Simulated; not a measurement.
Geometry (Å), basis def2-TZVPD:
```xyz
4

P     -0.07024     0.00692     0.01777
H      0.04481     1.54454     0.08074
H      1.29168    -0.12730    -0.32688
H     -0.28293    -1.52108    -0.02048
```

Output of a run of the program:

```
WARN dft: RAYON_NUM_THREADS=1 ignored (pool sized by the plan → 1); use --threads N
Functional definition: revPBE
integrals: 0.01 GiB planned
428 factors; their error is unknown
mean field: 0.15 GiB planned
mean field evaluation 1: about -9332.0665 eV, gradient 8.9e0 eV
mean field evaluation 2: about -9332.4630 eV, gradient 5.8e0 eV
mean field evaluation 4: about -9332.7072 eV, gradient 1.9e-1 eV
mean field evaluation 8: about -9332.6932 eV, gradient 3.2e-2 eV
mean field evaluation 16: about -9332.6932 eV, gradient 8.4e-6 eV
mean field -9332.69321901 eV, -342.9701498721 hartree, gradient 8.4e-6 eV, S^2 2.007441; 0 other end points of the search recorded, 0 dependent functions left out
the calculation of the forces begins
reference -9332.69326953 eV, -342.9701517284 hartree; 10, 8 occupied and 60, 62 virtual orbitals, 428 factors
Total energy: -9332.69326953 eV, -342.9701517284 hartree
Atom 0 at    -0.070237     0.006922     0.017774 Å, force    -0.271898     0.026796     0.068808 eV/Å
Atom 1 at     0.044809     1.544545     0.080741 Å, force     0.010677     0.114599     0.004173 eV/Å
Atom 2 at     1.291676    -0.127297    -0.326877 Å, force     0.275014    -0.027103    -0.069596 eV/Å
Atom 3 at    -0.282928    -1.521078    -0.020482 Å, force    -0.013793    -0.114292    -0.003385 eV/Å
Dipole moment:     0.060258    -0.005938    -0.015249 e Å
```

Question: Write an input that produces this run.

Answer: One answer among several that fit: 
Input:
```yaml
crystal:
  periodic: [false, false, false]
  atoms:
    - {symbol: P, position_ang: [-0.07023712, 0.00692197, 0.01777448]}
    - {symbol: H, position_ang: [0.04480899, 1.54454469, 0.08074098]}
    - {symbol: H, position_ang: [1.29167634, -0.12729666, -0.32687660]}
    - {symbol: H, position_ang: [-0.28292848, -1.52107766, -0.02048154]}
basis:
  gaussian:
    orbitals: def2-TZVPD
hamiltonian:
  xc: {name: revPBE}
magnetization: {spin_polarized: true, initial_magnetization: 2}
output: {forces: true}
```
